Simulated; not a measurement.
Program: an electronic-structure code.

Input:

```yaml
crystal:
  periodic: [false, false, false]
  atoms:
    - { symbol: "N", position_ang: [-1.465996, -1.487518, 0.066341] }
    - { symbol: B, position_ang: [-0.599048, -0.610544, 0.024266] }
    - { symbol: Si, position_ang: [0.791965, 0.804564, -0.03493] }
    - { symbol: H, position_ang: [-2.158959, -2.195847, 0.092723] }
    - { symbol: H, position_ang: [0.656239, 1.592123, -1.281811] }
    - { symbol: H, position_ang: [0.637387, 1.708183, 1.128245] }
    - { symbol: H, position_ang: [2.138412, 0.189039, 0.005155] }
basis:
  gaussian: { orbitals: def2-SVP }
hamiltonian:
  xc: { name: BHLYP }
neb:
  order_check: false
  images: 7
  f_tol: 0.03
  max_iterations: 8
  initial_path: linear
  final_atoms:
    - { symbol: "N", position: [-1.4647664, -1.48929061, 0.06312037] }
    - { symbol: B, position: [-0.59984561, -0.6096653, 0.02598183] }
    - { symbol: Si, position: [0.79205641, 0.80510314, -0.0345383] }
    - { symbol: H, position: [-2.16000623, -2.19514929, 0.09526221] }
    - { symbol: H, position: [0.17389104, 2.12834838, 0.20825583] }
    - { symbol: H, position: [1.44447333, 0.81215867, -1.36353584] }
    - { symbol: H, position: [1.81419746, 0.54849501, 1.0054429] }
```

Command:

```bash
$ dft run input.yaml --threads 1 --pin off --max-ram 2048MiB --backend cpu --events-out ev --progress --plain --runs-dir out
```

Problem. What does the program answer?

Solution. The program refused the input.

```
Error: 7 input errors — fix all and re-run
  1. invalid value for `neb.final_atoms`: atom 0 takes position alone, and under basis.gaussian position_ang alone
  2. invalid value for `neb.final_atoms`: atom 1 takes position alone, and under basis.gaussian position_ang alone
  3. invalid value for `neb.final_atoms`: atom 2 takes position alone, and under basis.gaussian position_ang alone
  4. invalid value for `neb.final_atoms`: atom 3 takes position alone, and under basis.gaussian position_ang alone
  5. invalid value for `neb.final_atoms`: atom 4 takes position alone, and under basis.gaussian position_ang alone
  6. invalid value for `neb.final_atoms`: atom 5 takes position alone, and under basis.gaussian position_ang alone
  7. invalid value for `neb.final_atoms`: atom 6 takes position alone, and under basis.gaussian position_ang alone
```

The BHLYP/def2-SVP path search behind this (7 atoms in its input) lasted 0.03 s of wall time on one thread of Intel Xeon Platinum 8375C (Ice Lake). The host was shared, and the program was a development build.
